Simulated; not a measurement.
# One elementary step

Start structure (H2OF, doublet), relaxed at PBE0-D4/def2-TZVP:

H1  (-0.713, 0.322, -0.006)
F2  (-1.301, 1.036, -0.137)
O3  (0.576, -0.880, 0.178)
H4  (1.438, -0.478, -0.035)
(Å)

The step: HF + OH → H₂O + F; bonds formed: H1–O3; bonds broken: H1–F2. Computed with an electronic-structure code (basis: def2-TZVPP and def2-QZVPP); correlated methods freeze the cores; orbitals are unrestricted. Extrapolation: Hartree–Fock as exp(−7.88 √X), correlation as X^−2.97. Energies below are by CCSD(T) at an estimated basis limit (MP2 extrapolated from triple and quadruple zeta, plus CCSD(T) − MP2 in triple zeta).

Q: What are the electronic barrier and the energy of the step, from the start structure to the end structure? (An estimate is asked for; the value comes from the calculation.)

A: Computed: Barrier 25.19 kcal/mol; step energy 19.20 kcal/mol (uphill); reverse barrier, their difference, 6.00 kcal/mol. Barrier and step energy count from the start structure, the reverse barrier from the end structure.

The saddle point: One imaginary mode of 846i cm⁻¹.
```json
{"pair": "H1–O3", "start (Å)": "1.77", "saddle (Å)": "1.04", "end (Å)": "0.96"}
{"pair": "H1–F2", "start (Å)": "0.93", "saddle (Å)": "1.30", "end (Å)": "2.11"}
```

Zero-point energy (harmonic, PBE0-D4): ZPE is 13.11 kcal/mol at the start and 12.41 kcal/mol at the saddle, so the barrier goes from 25.19 to 24.50 kcal/mol.

No T1 diagnostic of these runs exceeds 0.056. ⟨S²⟩ of the unrestricted Hartree–Fock references: 0.76 to 0.77 (a pure state has 0.75). The T1 diagnostic is large here, which may signal multireference character or strong orbital relaxation, so CCSD(T) is less sure.

For scale, one of the runs: CCSD(T)/def2-TZVPP, 90 basis functions, launched by `dft run in.yaml --threads 2 --pin off --events-out ev --progress --plain --max-ram 4352MiB`. Hardware: 2 CPU threads of an Arm Neoverse V1, shared host. Wall time about 10 s.
